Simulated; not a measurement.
Program: an electronic-structure code.

The input (input.yaml):

```yaml
crystal:
  periodic: [false, false, false]
  atoms:
    - { symbol: O, position_ang: [-0.177622, 0.35801, 1.927446] }
    - { symbol: C, position_ang: [-0.523974, 0.069094, 0.613323] }
    - { symbol: "N", position_ang: [0.594713, 0.322105, -0.266654] }
    - { symbol: C, position_ang: [0.723705, -0.306876, -1.322641] }
    - { symbol: F, position_ang: [-0.125207, -1.2504, -1.747345] }
    - { symbol: H, position_ang: [0.261223, 1.210254, 1.930686] }
    - { symbol: H, position_ang: [-1.3569, 0.686803, 0.270751] }
    - { symbol: H, position_ang: [-0.840089, -0.968957, 0.597802] }
    - { symbol: H, position_ang: [1.532751, -0.166433, -2.020669] }
basis:
  gaussian: { orbitals: "6-31G*" }
hamiltonian:
  xc: { name: BHLYP }
  dispersion: d4
neb:
  order_check: false
  images: 5
  f_tol: 0.05
  max_iterations: 8
  optimiser: lbfgs
  climbing: immediate
  final_atoms:
    - { symbol: O, position_ang: [-0.177622, 0.35801, 1.927446] }
    - { symbol: C, position_ang: [-0.523974, 0.069094, 0.613323] }
    - { symbol: "N", position_ang: [0.594713, 0.322105, -0.266654] }
    - { symbol: C, position_ang: [0.723705, -0.306876, -1.322641] }
    - { symbol: F, position_ang: [-0.125207, -1.2504, -1.747345] }
    - { symbol: H, position_ang: [0.261223, 1.210254, 1.930686] }
    - { symbol: H, position_ang: [-1.3569, 0.686803, 0.270751] }
    - { symbol: H, position_ang: [-0.840089, -0.968957, 0.597802] }
    - { symbol: H, position_ang: [1.532751, -0.166433, -2.020669] }
  initial_path: idpp
```

Command:

```bash
$ dft run input.yaml --threads 2 --pin off --max-ram 3072MiB --backend cpu --events-out ev --progress --plain --runs-dir out
```

What happens when this is run?

The input was rejected before any iteration.

```
Error: invalid value for `neb.final_atoms`: is identical to crystal.atoms — the two endpoints must differ for a path to exist
```

The BHLYP-D4/6-31G* path search behind this (9 atoms in its input) lasted 0.03 s of wall time on 2 threads of Intel Xeon Platinum 8488C (Sapphire Rapids). The host was shared, and the program was a development build.
